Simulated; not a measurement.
Reaction (substitution at a C–Cl bond): `O/C=C(/F)Cl` + NH₃ → `N/C(F)=C\O` + HCl

Calculated with an electronic-structure code (gas phase, PBE0-D4/def2-TZVP geometries, no zero-point term in ΔE). CBS: MP2 limit from def2 TZ/QZ plus the TZ coupled-cluster correction, frozen cores. This one scheme is used for every species. Double bonds are as drawn, so ΔE can hold a change between cis and trans. Functionals use def2-TZVPP. Each species was taken in one conformer, which may not be the lowest.

```json
{"level": "BHLYP", "ΔE (eV)": "-0.38"}
{"level": "MP2/def2-TZVPP", "ΔE (eV)": "-0.31"}
```

(1) What does CCSD(T)/CBS give? (Best estimate.)

Largest T1 diagnostic among the species: 0.012.

Answers

(1) The program gave: -0.31 eV. The listed levels differ from it by -0.07, 0.00 eV.

In def2-TZVPP, CCSD(T) changes the Hartree–Fock value by +0.08 eV (the triples alone add +0.03 eV) and MP2 changes it by +0.13 eV. From r2SCAN to r2SCAN0 (25 % exact exchange), in def2-TZVPP and without D4, ΔE moves by −0.04 eV. Leaving LDA and LC-ωPBE aside and taking each functional with its dispersion term where it has one, the values, not all of them listed here, spread over 0.11 eV, from CAM-B3LYP-D4 to revPBE-D4. LDA lies −0.09 eV from PBE without D4.

CCSD(T)/CBS has its own doubt, a few kJ/mol and more with outer-core shells, so smaller differences from it don't rank the levels.

Wall times of runs on species here (2 to 9 atoms): revPBE-D4/def2-TZVPP single point (4 runs), 0.2 to 2.5 s each; CAM-B3LYP-D4/def2-TZVPP single point (4 runs), 0.25 to 3.9 s each; LC-wPBE/def2-TZVPP single point (3 runs), 0.75 to 3 s each; PBE0-D4/def2-TZVP vibrational analysis (4 runs), 1.5 s to 2.5 min each. They ran on 2 threads of AMD EPYC 7R13 or Arm Neoverse V1 (where recorded). Some hosts were shared, and the program was a development build.
